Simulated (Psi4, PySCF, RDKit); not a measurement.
Conformational energy of SMILES C(C)C=C (C4H8). Scanned: dihedral C1–C2–C3–C4; all other coordinates were relaxed at GFN2-xTB. Points at φ and −φ are mirror images. Heavy atoms are numbered in the order of the SMILES C=CCC, hydrogens after them in the order of the atoms that carry them; the mirror image has the same energies with the sign of each dihedral reversed.

- RKS-B3LYP/3-21G = PySCF with restricted B3LYP/3-21G // GFN2-xTB
- UFF // GFN2-xTB (RDKit)
- RHF/6-31G* = PySCF 2.14.0 with restricted Hartree-Fock/6-31G*, spherical d // GFN2-xTB
- MP2/cc-pVTZ = Psi4 with DF-MP2 (frozen core)/cc-pVTZ // GFN2-xTB

Energies relative to the lowest point of each profile, in eV; the last columns give the difference from MP2:

```json
[
 {"φ / °": "-165", "RKS-B3LYP/3-21G": "0.079", "UFF": "0.023", "RHF/6-31G*": "0.080", "MP2/cc-pVTZ": "0.082", "RKS-B3LYP/3-21G − MP2/cc-pVTZ": "-0.002", "UFF − MP2/cc-pVTZ": "-0.058", "RHF/6-31G* − MP2/cc-pVTZ": "-0.002"},
 {"φ / °": "-150", "RKS-B3LYP/3-21G": "0.045", "UFF": "0.049", "RHF/6-31G*": "0.044", "MP2/cc-pVTZ": "0.046", "RKS-B3LYP/3-21G − MP2/cc-pVTZ": "-0.001", "UFF − MP2/cc-pVTZ": "0.003", "RHF/6-31G* − MP2/cc-pVTZ": "-0.002"},
 {"φ / °": "-135", "RKS-B3LYP/3-21G": "0.014", "UFF": "0.049", "RHF/6-31G*": "0.012", "MP2/cc-pVTZ": "0.014", "RKS-B3LYP/3-21G − MP2/cc-pVTZ": "0.000", "UFF − MP2/cc-pVTZ": "0.035", "RHF/6-31G* − MP2/cc-pVTZ": "-0.002"},
 {"φ / °": "-120", "RKS-B3LYP/3-21G": "0.000", "UFF": "0.039", "RHF/6-31G*": "0.000", "MP2/cc-pVTZ": "0.000", "RKS-B3LYP/3-21G − MP2/cc-pVTZ": "0.000", "UFF − MP2/cc-pVTZ": "0.039", "RHF/6-31G* − MP2/cc-pVTZ": "0.000"},
 {"φ / °": "-105", "RKS-B3LYP/3-21G": "0.006", "UFF": "0.032", "RHF/6-31G*": "0.013", "MP2/cc-pVTZ": "0.008", "RKS-B3LYP/3-21G − MP2/cc-pVTZ": "-0.002", "UFF − MP2/cc-pVTZ": "0.024", "RHF/6-31G* − MP2/cc-pVTZ": "0.005"},
 {"φ / °": "-90", "RKS-B3LYP/3-21G": "0.032", "UFF": "0.022", "RHF/6-31G*": "0.047", "MP2/cc-pVTZ": "0.035", "RKS-B3LYP/3-21G − MP2/cc-pVTZ": "-0.003", "UFF − MP2/cc-pVTZ": "-0.013", "RHF/6-31G* − MP2/cc-pVTZ": "0.012"},
 {"φ / °": "-75", "RKS-B3LYP/3-21G": "0.068", "UFF": "0.001", "RHF/6-31G*": "0.088", "MP2/cc-pVTZ": "0.071", "RKS-B3LYP/3-21G − MP2/cc-pVTZ": "-0.003", "UFF − MP2/cc-pVTZ": "-0.070", "RHF/6-31G* − MP2/cc-pVTZ": "0.017"},
 {"φ / °": "-60", "RKS-B3LYP/3-21G": "0.094", "UFF": "0.001", "RHF/6-31G*": "0.113", "MP2/cc-pVTZ": "0.096", "RKS-B3LYP/3-21G − MP2/cc-pVTZ": "-0.002", "UFF − MP2/cc-pVTZ": "-0.095", "RHF/6-31G* − MP2/cc-pVTZ": "0.017"},
 {"φ / °": "-45", "RKS-B3LYP/3-21G": "0.093", "UFF": "0.068", "RHF/6-31G*": "0.108", "MP2/cc-pVTZ": "0.092", "RKS-B3LYP/3-21G − MP2/cc-pVTZ": "0.001", "UFF − MP2/cc-pVTZ": "-0.023", "RHF/6-31G* − MP2/cc-pVTZ": "0.016"},
 {"φ / °": "-30", "RKS-B3LYP/3-21G": "0.067", "UFF": "0.141", "RHF/6-31G*": "0.078", "MP2/cc-pVTZ": "0.058", "RKS-B3LYP/3-21G − MP2/cc-pVTZ": "0.009", "UFF − MP2/cc-pVTZ": "0.083", "RHF/6-31G* − MP2/cc-pVTZ": "0.020"},
 {"φ / °": "-15", "RKS-B3LYP/3-21G": "0.035", "UFF": "0.174", "RHF/6-31G*": "0.044", "MP2/cc-pVTZ": "0.021", "RKS-B3LYP/3-21G − MP2/cc-pVTZ": "0.014", "UFF − MP2/cc-pVTZ": "0.153", "RHF/6-31G* − MP2/cc-pVTZ": "0.023"},
 {"φ / °": "0", "RKS-B3LYP/3-21G": "0.021", "UFF": "0.183", "RHF/6-31G*": "0.030", "MP2/cc-pVTZ": "0.006", "RKS-B3LYP/3-21G − MP2/cc-pVTZ": "0.016", "UFF − MP2/cc-pVTZ": "0.177", "RHF/6-31G* − MP2/cc-pVTZ": "0.024"},
 {"φ / °": "15", "RKS-B3LYP/3-21G": "0.035", "UFF": "0.174", "RHF/6-31G*": "0.044", "MP2/cc-pVTZ": "0.021", "RKS-B3LYP/3-21G − MP2/cc-pVTZ": "0.014", "UFF − MP2/cc-pVTZ": "0.153", "RHF/6-31G* − MP2/cc-pVTZ": "0.023"},
 {"φ / °": "30", "RKS-B3LYP/3-21G": "0.067", "UFF": "0.141", "RHF/6-31G*": "0.078", "MP2/cc-pVTZ": "0.058", "RKS-B3LYP/3-21G − MP2/cc-pVTZ": "0.009", "UFF − MP2/cc-pVTZ": "0.083", "RHF/6-31G* − MP2/cc-pVTZ": "0.020"},
 {"φ / °": "45", "RKS-B3LYP/3-21G": "0.093", "UFF": "0.068", "RHF/6-31G*": "0.108", "MP2/cc-pVTZ": "0.092", "RKS-B3LYP/3-21G − MP2/cc-pVTZ": "0.001", "UFF − MP2/cc-pVTZ": "-0.023", "RHF/6-31G* − MP2/cc-pVTZ": "0.016"},
 {"φ / °": "60", "RKS-B3LYP/3-21G": "0.094", "UFF": "0.001", "RHF/6-31G*": "0.113", "MP2/cc-pVTZ": "0.096", "RKS-B3LYP/3-21G − MP2/cc-pVTZ": "-0.002", "UFF − MP2/cc-pVTZ": "-0.095", "RHF/6-31G* − MP2/cc-pVTZ": "0.017"},
 {"φ / °": "75", "RKS-B3LYP/3-21G": "0.068", "UFF": "0.001", "RHF/6-31G*": "0.088", "MP2/cc-pVTZ": "0.071", "RKS-B3LYP/3-21G − MP2/cc-pVTZ": "-0.003", "UFF − MP2/cc-pVTZ": "-0.070", "RHF/6-31G* − MP2/cc-pVTZ": "0.017"},
 {"φ / °": "90", "RKS-B3LYP/3-21G": "0.032", "UFF": "0.022", "RHF/6-31G*": "0.047", "MP2/cc-pVTZ": "0.035", "RKS-B3LYP/3-21G − MP2/cc-pVTZ": "-0.003", "UFF − MP2/cc-pVTZ": "-0.013", "RHF/6-31G* − MP2/cc-pVTZ": "0.012"},
 {"φ / °": "105", "RKS-B3LYP/3-21G": "0.006", "UFF": "0.032", "RHF/6-31G*": "0.013", "MP2/cc-pVTZ": "0.008", "RKS-B3LYP/3-21G − MP2/cc-pVTZ": "-0.002", "UFF − MP2/cc-pVTZ": "0.024", "RHF/6-31G* − MP2/cc-pVTZ": "0.005"},
 {"φ / °": "120", "RKS-B3LYP/3-21G": "0.000", "UFF": "0.039", "RHF/6-31G*": "0.000", "MP2/cc-pVTZ": "0.000", "RKS-B3LYP/3-21G − MP2/cc-pVTZ": "0.000", "UFF − MP2/cc-pVTZ": "0.039", "RHF/6-31G* − MP2/cc-pVTZ": "0.000"},
 {"φ / °": "135", "RKS-B3LYP/3-21G": "0.014", "UFF": "0.049", "RHF/6-31G*": "0.012", "MP2/cc-pVTZ": "0.014", "RKS-B3LYP/3-21G − MP2/cc-pVTZ": "0.000", "UFF − MP2/cc-pVTZ": "0.035", "RHF/6-31G* − MP2/cc-pVTZ": "-0.002"},
 {"φ / °": "150", "RKS-B3LYP/3-21G": "0.045", "UFF": "0.049", "RHF/6-31G*": "0.044", "MP2/cc-pVTZ": "0.046", "RKS-B3LYP/3-21G − MP2/cc-pVTZ": "-0.001", "UFF − MP2/cc-pVTZ": "0.003", "RHF/6-31G* − MP2/cc-pVTZ": "-0.002"},
 {"φ / °": "165", "RKS-B3LYP/3-21G": "0.079", "UFF": "0.023", "RHF/6-31G*": "0.080", "MP2/cc-pVTZ": "0.082", "RKS-B3LYP/3-21G − MP2/cc-pVTZ": "-0.002", "UFF − MP2/cc-pVTZ": "-0.058", "RHF/6-31G* − MP2/cc-pVTZ": "-0.002"},
 {"φ / °": "180", "RKS-B3LYP/3-21G": "0.094", "UFF": "0.000", "RHF/6-31G*": "0.096", "MP2/cc-pVTZ": "0.098", "RKS-B3LYP/3-21G − MP2/cc-pVTZ": "-0.004", "UFF − MP2/cc-pVTZ": "-0.098", "RHF/6-31G* − MP2/cc-pVTZ": "-0.002"}
]
```

RKS-B3LYP/3-21G is furthest from MP2/cc-pVTZ at 0 (0.016 eV, above); its mean absolute difference over the points is 0.004 eV.

UFF is furthest from MP2/cc-pVTZ at 0 (0.177 eV, above); its mean absolute difference over the points is 0.061 eV.

RHF/6-31G* is furthest from MP2/cc-pVTZ at 0 (0.024 eV, above); its mean absolute difference over the points is 0.011 eV.
